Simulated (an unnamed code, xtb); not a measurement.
**C2OS: where a starting geometry ends**

The starting geometry of this gas-phase singlet has its atoms placed at random.

| atom | x (Å) | y (Å) | z (Å) |
| --- | --- | --- | --- |
| C | -0.9213 | 0.6920 | 0.7522 |
| C | -0.8333 | -0.0939 | -1.3174 |
| O | -0.4189 | -0.4002 | 1.5463 |
| S | -0.0399 | 1.3923 | -0.8946 |

Question: Guess where an optimisation with r2SCAN-D4/def2-SVP ends from this start.

Answer: It falls apart into CO + CS. Distances that change by over a tenth: C1–O3 (1.44 → 1.13 Å), C2–S4 (1.74 → 1.54 Å). Contacts that open: C1–S4 (1.99 → 4.17 Å).

The energy falls by 5.44 eV over 29 steps:

| step | E − E(last) (eV) |
| --- | --- |
| 1 | 5.441 |
| 4 | 0.383 |
| 7 | 0.055 |
| 10 | 0.011 |
| 13 | 0.009 |
| 17 | 0.004 |
| 20 | 0.002 |
| 23 | 0.000 |
| 26 | 0.000 |
| 29 | 0.000 |

Final geometry (Å):

```xyz
4

C    -0.7784    0.4963    1.7191
C    -0.3637    0.1819   -1.4606
O    -0.9114   -0.5579    2.1112
S    -0.1599    1.4700   -2.2831
```

From the same start GFN2-xTB reaches the same bonding as this run.

From so rough a start the end depends on the optimiser's path, so another program may land elsewhere. No frequencies were run, so the end isn't proven a minimum. Run with the unnamed code, 49 s on 1 thread of Arm Neoverse V1, with other jobs on the host.
